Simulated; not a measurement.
The gradient vanishes at this geometry of OH2 (point group D∞h).

```xyz
3

O      0.0000     0.0000     0.0000
H      0.0000     0.0000     0.9356
H      0.0000     0.0000    -0.9356
```
Charge 0, spin multiplicity 1.

**Question.** A frequency calculation with frozen-core CCSD(T)/cc-pVDZ, restricted follows. What does it show?

**Answer.** Saddle of order 2, 1757i, 1757i cm⁻¹. Harmonic wavenumbers (cm⁻¹): 1757i, 1757i, 4155, 4540. The lowest imaginary mode moves mainly H2, H3. Stepping along it and relaxing lowers the energy by 36.8 kcal/mol: the bonds are kept, in a shape that is bent, 102° (that point against this one: sorted bond angles differing by up to 78°), and the point group is then C2v (minimum).
